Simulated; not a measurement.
Rock-salt ScN was calculated with PBE (plane waves, PAW).

A relaxed, unreconstructed slab of the (110) face has 16 atoms, two equal faces of 14.391 Å² each and an energy of -20184.3224 eV. A bulk cell of 4 atoms with the same orientation and in-plane k mesh has -5047.2633 eV. Energies are extrapolated to zero smearing.

Settings: plane-wave cutoff 500 eV, 10×14×1 k mesh (along the axes of the cell as run), Fermi–Dirac smearing 0.05 eV, scalar-relativistic PAW data made under PBE.

Worked out: γ = (E_slab − N E_bulk per atom)/2A = [-20184.3224 − 16 × (-5047.2633/4)]/(2 × 14.391) = 0.1644 eV/Å². With 16.022 J/m² per eV/Å² this is 2.63 J/m², or 2.37 eV per surface cell and face.
